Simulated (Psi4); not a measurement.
# B2H5Cl (diborane mono Cl) at BHLYP/aug-cc-pVDZ

Aim: the vertical singlet–triplet gap of B2H5Cl (diborane mono Cl) at BHLYP/aug-cc-pVDZ, from 2 runs. 

The results are computed with Psi4 1.11.

## Step 1: The structure to begin with

B2H5Cl: 8 atoms, total charge 0, spin state singlet. The coordinates come from a GFN2-xTB relaxation.

Some angles: Cl2–B1–B5 122.6°, Cl2–B1–H3 115.8°, H3–B1–B5 121.6°, B1–B5–H4 47.0°, B1–B5–H6 118.6°, B1–B5–H7 122.1°, B1–B5–H8 46.9°, H4–B5–H6 109.4°, H4–B5–H7 111.0°, H4–B5–H8 93.9°.

## Step 2: The energy at BHLYP/aug-cc-pVDZ

b2clh5.xyz reads:

```xyz
8
B2ClH5
B     -0.625560    -0.102170     0.600360
Cl    -0.201000    -0.815930     2.154150
H     -1.752110     0.200790     0.467260
H      0.199030     0.900780     0.273280
B      0.600570     0.159720    -0.729860
H      0.241910     0.639370    -1.736430
H      1.724590    -0.139470    -0.606410
H     -0.187430    -0.843090    -0.422350
```

b2clh5_ase.py reads:

```python
import numpy as np
from ase.calculators.psi4 import Psi4
from ase.io import read

atoms = read('b2clh5.xyz')
calc = Psi4(atoms=atoms, method='bhhlyp', basis='aug-cc-pVDZ', memory='1600MB', num_threads=1, charge=0, multiplicity=1, label='calc', reference='rks')
calc.psi4.set_options({'puream': True, 'e_convergence': 1e-09, 'd_convergence': 1e-08, 'scf_type': 'pk', 'dft_radial_points': 99, 'dft_spherical_points': 590})
atoms.calc = calc

print(f'energy: {atoms.get_potential_energy():.6f} eV')
```

Command:

```bash
$ python b2clh5_ase.py
```

calc.dat:

```text
[...]
  Running in c1 symmetry.
[...]
  Nuclear repulsion =   82.592352337084534
[...]
  Multiplicity = 1
[...]
  Nalpha       = 16
  Nbeta        = 16
[...]
    Number of basis functions: 118
[...]
   @RKS iter   1:  -512.78762159031442   -3.70483e-01   3.19075e-03 DIIS/ADIIS
[...]
   @RKS iter  11:  -512.89301198556575   -2.16005e-12   1.78229e-09 DIIS
[...]
    Orbital Energies [Eh]
    ---------------------
    Doubly Occupied:
       1A   -102.807395     2A     -9.886087     3A     -7.535497
       4A     -7.531043     5A     -7.530207     6A     -7.173960
       7A     -7.115099     8A     -0.955470     9A     -0.761640
      10A     -0.560785    11A     -0.506332    12A     -0.484720
      13A     -0.476688    14A     -0.420929    15A     -0.386655
      16A     -0.373147
[...]
  @RKS Final Energy:  -512.89301198556575
   => Energetics <=
    Nuclear Repulsion Energy =             82.5923523370845345
    One-Electron Energy =                -867.8871805538520903
    Two-Electron Energy =                 292.0758666730702089
    DFT Exchange-Correlation Energy =     -19.6740504418683777
    Empirical Dispersion Energy =           0.0000000000000000
    VV10 Nonlocal Energy =                  0.0000000000000000
    Total Energy =                       -512.8930119855657495
[...]
 Multipole Moments:
 ------------------------------------------------------------------------------------
     Multipole            Electronic (a.u.)      Nuclear  (a.u.)        Total (a.u.)
 ------------------------------------------------------------------------------------
 L = 1.  Multiply by 2.5417464519 to convert [e a0] to [Debye]
 Dipole X            :         -0.7165848            0.6324099           -0.0841749
 Dipole Y            :         -2.0345377            2.2186966            0.1841589
 Dipole Z            :          5.4924629           -5.9067975           -0.4143347
 Magnitude           :                                                    0.4611650
[...]
```

Standard output:

```text
energy: -13956.529738 eV
```

It took 22 s on 1 thread of AMD EPYC 9R45 (Zen 5), shared host; peak memory 0.85 GiB.

## Step 3: The triplet: energy and gradient at UBHLYP/aug-cc-pVDZ

b2clh5_ase.py reads:

```python
import numpy as np
from ase.calculators.psi4 import Psi4
from ase import Atoms

atoms = Atoms(['B', 'Cl', 'H', 'H', 'B', 'H', 'H', 'H'], positions=[
    [-0.625560, -0.102170, 0.600360],
    [-0.201000, -0.815930, 2.154150],
    [-1.752110, 0.200790, 0.467260],
    [0.199030, 0.900780, 0.273280],
    [0.600570, 0.159720, -0.729860],
    [0.241910, 0.639370, -1.736430],
    [1.724590, -0.139470, -0.606410],
    [-0.187430, -0.843090, -0.422350],
])
calc = Psi4(atoms=atoms, method='bhhlyp', basis='aug-cc-pVDZ', memory='1600MB', num_threads=1, charge=0, multiplicity=3, label='b2clh5', reference='uks')
calc.psi4.set_options({'puream': True, 'e_convergence': 1e-09, 'd_convergence': 1e-08, 'scf_type': 'pk', 'dft_radial_points': 99, 'dft_spherical_points': 590, 'maxiter': 200})
atoms.calc = calc

forces = atoms.get_forces()
print(f'energy: {atoms.get_potential_energy():.6f} eV')
print('forces / eV A^-1')
print(np.round(forces, 5))
```

Command:

```bash
$ python b2clh5_ase.py
```

b2clh5.dat:

```text
[...]
  Running in c1 symmetry.
[...]
  Nuclear repulsion =   82.592352337084534
[...]
  Multiplicity = 3
[...]
  Nalpha       = 17
  Nbeta        = 15
[...]
    Number of basis functions: 118
[...]
   @UKS iter   1:  -512.38607132831078    3.10669e-02   5.05192e-03 ADIIS/DIIS
[...]
   @UKS iter  19:  -512.65080842673888   -8.18545e-12   7.14394e-09 DIIS
[...]
   @S^2 Observed:                2.012685322E+00
[...]
    Orbital Energies [Eh]
    ---------------------
    Alpha Occupied:
       1A   -102.928634     2A    -10.002232     3A     -7.660668
       4A     -7.647138     5A     -7.643387     6A     -7.137876
       7A     -7.048524     8A     -1.054158     9A     -0.747177
      10A     -0.604017    11A     -0.542558    12A     -0.523107
      13A     -0.499559    14A     -0.444445    15A     -0.437052
      16A     -0.387420    17A     -0.139064
    Alpha Virtual:
      18A      0.002452    19A      0.022996    20A      0.025558
      21A      0.028332    22A      0.045237    23A      0.055117
      24A      0.063389    25A      0.063794    26A      0.089827
[...]
  @UKS Final Energy:  -512.65080842673888
   => Energetics <=
    Nuclear Repulsion Energy =             82.5923523370845345
    One-Electron Energy =                -866.4903077853614377
    Two-Electron Energy =                 290.8862527046991318
    DFT Exchange-Correlation Energy =     -19.6391056831611728
    Empirical Dispersion Energy =           0.0000000000000000
    VV10 Nonlocal Energy =                  0.0000000000000000
    Total Energy =                       -512.6508084267388767
[...]
 Multipole Moments:
 ------------------------------------------------------------------------------------
     Multipole            Electronic (a.u.)      Nuclear  (a.u.)        Total (a.u.)
 ------------------------------------------------------------------------------------
 L = 1.  Multiply by 2.5417464519 to convert [e a0] to [Debye]
 Dipole X            :         -1.1757971            0.6324099           -0.5433872
 Dipole Y            :         -2.5925758            2.2186966           -0.3738792
 Dipole Z            :          7.1409682           -5.9067975            1.2341706
 Magnitude           :                                                    1.3993686
[...]
  -Total Gradient:
     Atom            X                  Y                   Z
    ------   -----------------  -----------------  -----------------
       1       -0.030290976642     0.002158027489     0.011972556813
       2        0.004577716711     0.004258846719    -0.013339606760
       3        0.026166625835    -0.003497196068    -0.005810408759
       4        0.000811077732    -0.011302184851    -0.005322203331
       5       -0.007996958603    -0.004580914823     0.015254025016
       6        0.010537871636    -0.004274946213     0.004930006545
       7       -0.009601589455     0.006590640836    -0.011013872508
       8        0.005791397888     0.010648673097     0.003329779713
[...]
```

Standard output:

```text
energy: -13949.939044 eV
forces / eV A^-1
[[ 1.55762 -0.11097 -0.61565]
 [-0.2354  -0.219    0.68595]
 [-1.34554  0.17983  0.29878]
 [-0.04171  0.58118  0.27368]
 [ 0.41122  0.23556 -0.78439]
 [-0.54188  0.21983 -0.25351]
 [ 0.49373 -0.3389   0.56636]
 [-0.29781 -0.54758 -0.17122]]
```

Run time: 62 s. Hardware: 1 thread of AMD EPYC 9R45 (Zen 5), shared host; peak memory 0.85 GiB.

## Step 4: What came out

Level: BHLYP/aug-cc-pVDZ.

| quantity | value |
| --- | --- |
| singlet: total energy | -512.89301 Eh |
| singlet: dipole moment | 1.17 D |
| singlet: HOMO energy | -10.15 eV |
| singlet: LUMO energy | -0.23 eV |
| singlet: HOMO–LUMO gap | 9.92 eV |
| triplet: total energy | -512.65081 Eh |
| triplet: dipole moment | 3.56 D |
| triplet: HOMO energy (highest over α and β) | -3.78 eV |
| triplet: ⟨S²⟩ | 2.013 |
| triplet: largest force on an atom | 1.679 eV/Å |
| vertical energy of the triplet above the singlet | 6.591 eV |

**Reading.** At this shape the triplet lies 6.59 eV (636 kJ/mol) above the singlet.
